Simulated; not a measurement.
## Structure relaxation of KS3

The calculation used DFT PBE, scalar-relativistic, plane waves, PAW.

The start puts KS3 on the Cu3Au (L1_2) structure type (Pm-3m, No. 221), with K in place of Au, S in place of Cu, at a guessed volume.

Input of the last, converged step (default PAW datasets):

```yaml
crystal:
  lattice:
    - [4.330920881, 0.0, 0.0]
    - [0.0, 4.330920881, 0.0]
    - [0.0, 0.0, 4.330920881]
  atoms:
    - { symbol: K, position: [0.0, 0.0, 0.0] }
    - { symbol: S, position: [0.0, 0.5, 0.5] }
    - { symbol: S, position: [0.5, 0.0, 0.5] }
    - { symbol: S, position: [0.5, 0.5, 0.0] }
basis:
  ecutwfc: 420
kpoints:
  mp_grid: { grid: [12, 12, 12] }
hamiltonian:
  xc: pbe
scf:
  occupations: { method: gaussian, width: 0.1 }
output:
  forces: true
  stress: true
  eigenvalues: true
relax:
  adjacent_minimum: "off"
  f_tol: 0.01
  max_steps: 80
  cell: { stress_tol: 0.05 }
```

Launched as:

```bash
dft run input.yaml --threads 1 --pin off --max-ram 2560MiB --backend cpu --events-out ev --progress --plain --runs-dir out
```

Time: 19 s on 1 thread of Intel(R) Xeon(R) 6975P-C (Granite Rapids), on a shared host, peak memory 0.42 GiB.

End of the output:

```
SCF converged after 8 iterations
Free energy (F): -4242.510715 eV
Harris-Foulkes:  -4242.510715 eV  (|F-HF|=1.82e-12)
Internal energy: -4242.499895 eV  (E = F + TS)
E sigma→0 (E₀):  -4242.505305 eV
Entropy (-TS):   -0.010821 eV (-2.705 meV/atom)
Fermi energy:    6.301365 eV
--- Per-component energies (eV) ---
  E_band       = -61.340199
  E_kinetic    = 565.970302
  E_local      = -706.251045  (includes V_loc(G=0)·N_el)
  E_nonlocal   = 100.377685
  E_hartree    = 221.984378
  E_xc         = -422.318459
  E_vxc        = -421.787641  (∫ρ·V_xc dr)
  E_paw        = -2582.276572  (= ΣΔE_a)
  E_vpaw       = -43.618257  (= ΣTr[D̂ρ^β])
  E_aug_tail   = 0.000001  (compensation charges beyond the density's cutoff)
  E_ewald      = -1419.986184
  E_smearing   = -0.010821  (= −TS)
  E_closure    = 0.000000  (closes the sum)
  Σ components = -4242.510715   (vs F -4242.510715, Δ=0.00e0)
--- Forces (eV/Å), atoms counted from 1 ---
  atom   1  K      0.00000000     0.00000000     0.00000000
  atom   2  S      0.00000000     0.00000000     0.00000000
  atom   3  S      0.00000000     0.00000000     0.00000000
  atom   4  S      0.00000000     0.00000000     0.00000000
  max |Σ_I F_I| component: 1.25e-30 eV/Å
--- Stress (GPa, compression-positive) ---
        0.024043       0.000000       0.000000
        0.000000       0.024043       0.000000
        0.000000       0.000000       0.024043
  P = ⅓ Tr σ = 0.0240 GPa (0.240 kbar)
--- Relaxed structure (2 steps of the walk, 2 accepted, 1 SCFs on fresh bases) ---
  F+E_penalty+E_count = -4242.51071528 eV   max|allowed force component| = 1.387e-30 eV/Å   (the final SCF, on the basis selected at the relaxed cell)
  cell:  # Å, volume = 80.2809 Å³
    - [4.313906, 0.000000, 0.000000]
    - [0.000000, 4.313906, 0.0]
    - [0.000000, 0.0, 4.313906]
  atoms:
    - { symbol: K, position: [0.000000, 0.000000, 0.000000] }
    - { symbol: S, position: [0.000000, 0.5, 0.5] }
    - { symbol: S, position: [0.5, 0.000000, 0.5] }
    - { symbol: S, position: [0.5, 0.5, 0.000000] }
```

Total energies depend on the potentials used, so only differences within one code and one set of settings carry meaning.

The result has space group Pm-3m (No. 221). K is coordinated by 12 S at 3.05 Å; S is coordinated by 4 K at 3.05 Å and 8 S at 3.05 Å.

Against the elements it lies at 0.36 eV/atom. Energies over the elements count from the elements' standard structures at the same level, with no empirical corrections.

For metals, differences of a few meV/atom aren't resolved.

Symmetry constrained the relaxation, so the result can be a saddle point.